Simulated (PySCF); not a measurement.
# BNH6 (SMILES [BH3-][NH3+]): levels of theory compared

Wanted: a comparison of 6 runs (HF/STO-3G, BLYP/def2-TZVP, CAM-B3LYP/def2-TZVP, M06-2X/def2-TZVP, PBE/def2-TZVP, PBE0/def2-TZVP) of BNH6. 

Program for the calculation: PySCF 2.14.0.

1 further run of the same task is left out (set aside as unsound or not needed). Runs told in other sessions of the task aren't counted.

### 1 The system as given

BNH6: 8 atoms, total charge 0, spin state singlet. SMILES: `[BH3-][NH3+]`. The B1–H3 distance was set to 1.818 Å, away from the relaxed value. At this shape a bond of the SMILES string is far longer than usual.

Bond lengths: B1–N2 1.639 Å, B1–H4 1.212 Å, B1–H5 1.212 Å, N2–H6 1.015 Å, N2–H7 1.015 Å, N2–H8 1.015 Å. Angles: B1–N2–H6 110.9°, B1–N2–H7 110.9°, B1–N2–H8 110.9°, N2–B1–H4 105.3°, N2–B1–H5 105.3°, H6–N2–H7 108.0°, H6–N2–H8 108.0°, H7–N2–H8 108.0°, H4–B1–H5 113.3°.

### 2 A single-point energy at HF/STO-3G (run 1)

Input file mol.xyz:

```xyz
8
BH6N
B     -0.247846     0.740367    -0.422624
N      0.149954     0.234467     1.084476
H     -0.078200    -0.728400    -1.481000
H     -1.389146     1.139267    -0.334424
H      0.547854     1.616167    -0.685624
H      0.084254     0.996567     1.751476
H      1.100054    -0.121733     1.108076
H     -0.470546    -0.506933     1.393276
```

Input file calc.py:

```python
from pyscf import gto

mol = gto.Mole()
mol.atom = 'mol.xyz'
mol.spin = 0
mol.verbose = 4
mol.basis = 'sto-3g'
mol.max_memory = 1860
mol.build()

calc0 = mol.RHF()
calc0.conv_tol = 1e-10
calc0.kernel()
if not calc0.converged:
    calc0 = calc0.newton().run(calc0.mo_coeff, calc0.mo_occ)

e_final = calc0.e_tot
print('E(%s) = %.9f' % ('HF', e_final))
```

Command:

```
OMP_NUM_THREADS=1 python calc.py
```

Standard output:

```text
PySCF version 2.14.0

[... 58 lines left out ...]
converged SCF energy = -81.4692872150425
E(HF) = -81.469287215
```

Run time: 0.87 s. Hardware: 1 thread of Arm Neoverse V1, shared host; peak memory 0.12 GiB.

### 3 A single-point energy at BLYP/def2-TZVP (run 2)

Input file job.py:

```python
from pyscf import gto, dft

mol = gto.Mole()
mol.atom = '''
B       -0.247846       0.740367      -0.422624
N        0.149954       0.234467       1.084476
H       -0.078200      -0.728400      -1.481000
H       -1.389146       1.139267      -0.334424
H        0.547854       1.616167      -0.685624
H        0.084254       0.996567       1.751476
H        1.100054      -0.121733       1.108076
H       -0.470546      -0.506933       1.393276
'''
mol.basis = 'def2-tzvp'
mol.charge = 0
mol.verbose = 3
mol.max_memory = 1860
mol.spin = 0
mol.build()

myscf = dft.RKS(mol, xc='blyp')
myscf.conv_tol = 1e-10
myscf.grids.level = 5
myscf.kernel()
if not myscf.converged:
    myscf = myscf.newton().run(myscf.mo_coeff, myscf.mo_occ)

e_tot = myscf.e_tot
print('E(%s) = %.9f' % ('BLYP', e_tot))
```

Command:

```
OMP_NUM_THREADS=1 python job.py
```

Standard output:

```text
converged SCF energy = -83.1387925118092
E(BLYP) = -83.138792512
```

It took 14 s on 1 thread of Arm Neoverse V1, shared host; peak memory 0.48 GiB.

Runs 3 to 5 aren't shown in full; the table further down has their settings and results.

### 4 A single-point energy at PBE0/def2-TZVP (run 6)

Input file input.py:

```python
from pyscf import gto, dft

mol = gto.Mole()
mol.atom = '''
B       -0.247846       0.740367      -0.422624
N        0.149954       0.234467       1.084476
H       -0.078200      -0.728400      -1.481000
H       -1.389146       1.139267      -0.334424
H        0.547854       1.616167      -0.685624
H        0.084254       0.996567       1.751476
H        1.100054      -0.121733       1.108076
H       -0.470546      -0.506933       1.393276
'''
mol.max_memory = 1860
mol.verbose = 3
mol.basis = 'def2-tzvp'
mol.spin = 0
mol.build()

mf = dft.RKS(mol)
mf.xc = 'pbe0'
mf.grids.level = 5
mf.conv_tol = 1e-10
mf.kernel()
if not mf.converged:
    mf = mf.newton().run(mf.mo_coeff, mf.mo_occ)

etot = mf.e_tot
print('Final energy', etot)
```

Command:

```
OMP_NUM_THREADS=1 python input.py
```

Standard output:

```text
converged SCF energy = -83.0754277420736
Final energy -83.07542774207364
```

Wall time 14 s (1 thread of Arm Neoverse V1, shared host); peak memory 0.48 GiB.

### 5 All runs side by side

```
run                level  integration grid  energy (Eh)  dipole moment (D)  HOMO energy (eV)  LUMO energy (eV)  wall time
  1            HF/STO-3G                 –   -81.469287               6.38             -6.39             11.84     0.87 s
  2       BLYP/def2-TZVP                 5   -83.138793               6.05             -5.31             -1.09       14 s
  3  CAM-B3LYP/def2-TZVP                 5   -83.136260               6.15             -7.89              0.54       23 s
  4     M06-2X/def2-TZVP                 5   -83.134477               6.09             -7.55              0.39       34 s
  5        PBE/def2-TZVP                 5   -83.061126               6.03             -5.41             -1.02       16 s
  6       PBE0/def2-TZVP                 5   -83.075428               6.11             -6.52             -0.18       14 s
```

### 6 What came out

| quantity | value |
| --- | --- |
| run 6: total energy | -83.07543 Eh |
| run 6: dipole moment | 6.11 D |
| run 6: HOMO energy | -6.52 eV |
| run 6: LUMO energy | -0.18 eV |
| run 6: HOMO–LUMO gap | 6.34 eV |

The dipole moment (its size) runs from 6.03 D (PBE/def2-TZVP) to 6.38 D (HF/STO-3G). The two ends differ in method and basis. The HOMO–LUMO gap runs from 4.21 eV (BLYP/def2-TZVP) to 18.22 eV (HF/STO-3G). Totals of different functionals can't be ranked against each other. In run 1 the basis is minimal, so the values are rough. In all runs a closed-shell determinant meets a far-stretched bond; if it breaks into open shells, such a determinant describes it badly, and no broken-symmetry solution was shown. All runs together took 1.7 min, the longest 34 s.
